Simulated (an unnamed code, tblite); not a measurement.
Removing an electron: the cluster C₅H₅⁻. The state is a singlet with charge -1. Geometry: PBE-D4/def2-SVPD. The unnamed code, gas phase; energy differences of separate SCF runs; the oxidised species was run as a doublet alone.

```xyz
10

C    -1.016    0.611    0.250
C     1.182   -0.081    0.253
C    -0.896   -0.479   -0.659
C     0.462   -0.907   -0.657
C     0.268    0.856    0.813
H    -1.939    1.166    0.477
H     0.882   -1.731   -1.254
H     0.513    1.635    1.553
H     2.257   -0.155    0.483
H    -1.711   -0.915   -1.258
```

The xTB rows come from tblite. HOMO above LUMO, or a gap near zero within one spin, warns that the state may not be the lowest or that an electron is smeared out. The structure comes from a short search, and lower isomers may exist.

Estimate orbital energies and vertical ionisation energies at: GFN1-xTB; GFN2-xTB; PBE-D4/def2-TZVPD; r2SCAN-D4/def2-TZVPD; PBE0-D4/def2-TZVPD.


| level | −HOMO (eV) | vertical IE (eV) | −LUMO (eV) | HOMO–LUMO gap (eV) | remarks |
| --- | --- | --- | --- | --- | --- |
| GFN1-xTB | 4.07 | 7.44 | -1.28 | 5.35 | – |
| GFN2-xTB | 2.99 | 6.45 | -2.38 | 5.37 | – |
| PBE-D4/def2-TZVPD | -0.90 | 1.99 | -3.86 | 2.96 | HOMO above zero (-1 singlet), gap within one spin near zero (doublet) |
| r2SCAN-D4/def2-TZVPD | -0.78 | 1.84 | -4.51 | 3.72 | HOMO above zero (-1 singlet) |
| PBE0-D4/def2-TZVPD | 0.04 | 1.92 | -4.37 | 4.41 | – |

  A HOMO above zero means that the electron is unbound at that level or that self-interaction error raises the level; the energy of removing that electron tells which. Raw xTB energy differences between charge states are shifted by several eV; the methods need an empirical correction for them.

Wall time of the runs with 10 atoms in the input: PBE0-D4/def2-TZVPD single point in the unnamed code (2 runs), 5.5 to 18 s each on 4 threads; PBE-D4/def2-TZVPD single point in the unnamed code (2 runs), 3.9 to 31 s each on 4 threads; r2SCAN-D4/def2-TZVPD single point in the unnamed code (2 runs), 8 to 29 s each on 4 threads. They ran on Intel Xeon at 2.5 GHz. Each time covers all that its run computed. The hosts were shared with other jobs. The unnamed code was a development build.
